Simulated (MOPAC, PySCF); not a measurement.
C3H6O, SMILES `O=C(C)C`, neutral singlet in the gas phase. 

Cartesian coordinates (Å):
SMILES: CC(=O)C
```xyz
10

C      1.2453    -0.2483    -0.2539
C      0.0205     0.6304    -0.1253
C     -1.2550    -0.0541     0.3144
O      0.0588     1.8152    -0.3615
H      2.0861     0.3345    -0.6223
H      1.4966    -0.6814     0.7179
H      1.0460    -1.0830    -0.9305
H     -2.0525     0.6769     0.4244
H     -1.0995    -0.5805     1.2593
H     -1.5463    -0.8066    -0.4231
```
Charge 0, spin multiplicity 1.

All levels are single points at this geometry (B3LYP-D3(BJ)/def2-TZVP); Pople sets use spherical d functions. Orbital energies aren't observables, and empty levels follow the basis.

M06-2X/6-31G* in PySCF gives gap (eV) = 9.67.

**Question.** Estimate the gap (eV) from each of these levels: B3LYP-D3(BJ)/def2-TZVP in PySCF; PBE-D3(BJ)/def2-TZVP in PySCF; B3LYP/6-311+G** in PySCF; B3LYP/6-31G* in PySCF; BP86/6-31G* in PySCF; HF/3-21G in PySCF; HF/6-31G* in PySCF; HF/STO-3G in PySCF; AM1 in MOPAC; PM3 in MOPAC; PM6 in MOPAC; PM7 in MOPAC.

**Answer.** 
```json
[
 {"level": "B3LYP-D3(BJ)/def2-TZVP in PySCF", "gap (eV)": "6.36"},
 {"level": "PBE-D3(BJ)/def2-TZVP in PySCF", "gap (eV)": "4.07"},
 {"level": "B3LYP/6-311+G** in PySCF", "gap (eV)": "6.31"},
 {"level": "B3LYP/6-31G* in PySCF", "gap (eV)": "6.39"},
 {"level": "BP86/6-31G* in PySCF", "gap (eV)": "4.08"},
 {"level": "HF/3-21G in PySCF", "gap (eV)": "15.48"},
 {"level": "HF/6-31G* in PySCF", "gap (eV)": "15.56"},
 {"level": "HF/STO-3G in PySCF", "gap (eV)": "16.95"},
 {"level": "AM1 in MOPAC", "gap (eV)": "11.62"},
 {"level": "PM3 in MOPAC", "gap (eV)": "11.59"},
 {"level": "PM6 in MOPAC", "gap (eV)": "10.97"},
 {"level": "PM7 in MOPAC", "gap (eV)": "11.11"}
]
```
